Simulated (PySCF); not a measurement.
**One molecule, a ladder of functionals, a line**

Molecule: N-Methylpyrrole (C1=CC=CN1C, C5H7N).

Structure with atom numbers: `[CH3:1][n:2]1[cH:3][cH:4][cH:5][cH:6]1`; H(Xn) means a hydrogen on atom n.

GIAO shieldings (ppm, equivalent atoms averaged) in PySCF 2.14 on the PBE0-D3(BJ)/def2-SVP geometry, basis pcSseg-1, gas phase, non-relativistic:

| functional | exact exchange (%) | σ(N2) |
| --- | --- | --- |
| BLYP | 0 | 80.3 |
| BP86 | 0 | 85.6 |
| PBE | 0 | 86.1 |
| B3LYP | 20 | 84.1 |
| mPW1PW91 | 25 | 89.4 |
| BHandHLYP | 50 | 90.5 |
| HF | 100 | 104.6 |

Question: Fit each shielding as a line in the percentage of exact exchange.

Answer: σ(N2) = 83.1 + 0.20 x (rms 2.5 ppm). The functionals also differ in their semilocal parts, which the line can't hold; Hartree–Fock has no correlation at all.

Question: What does the line predict for PBE0 (25 %), and what does the run give?

Answer: σ(N2): 88.1 predicted, 90.5 computed ppm.

Time and hardware: 8 timed runs behind this (inputs of 13 atoms) needed 4.5 to 20 s of wall time each (median 13 s), on one thread of Arm Neoverse V1 (where recorded). Some hosts were shared with other jobs.
